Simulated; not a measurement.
**Surface energy of the (100) face (lowest termination tried) of rock-salt PbTe at several levels of theory**

No measured value is used here.

```
level (code)     value (J/m²)
---------------  ------------
PBE             0.14
PBEsol           ___
r²SCAN          0.19
```

Problem. Some entries are withheld; supply them.

Solution. 
- PBEsol, value (J/m²): 0.22

Density-functional levels without +SOC have no spin–orbit coupling. Computed faces are unreconstructed. Each level is taken at its own relaxed cell. The program's density-functional and Hartree–Fock values are scalar-relativistic unless marked +SOC, with PAW data made under PBE.
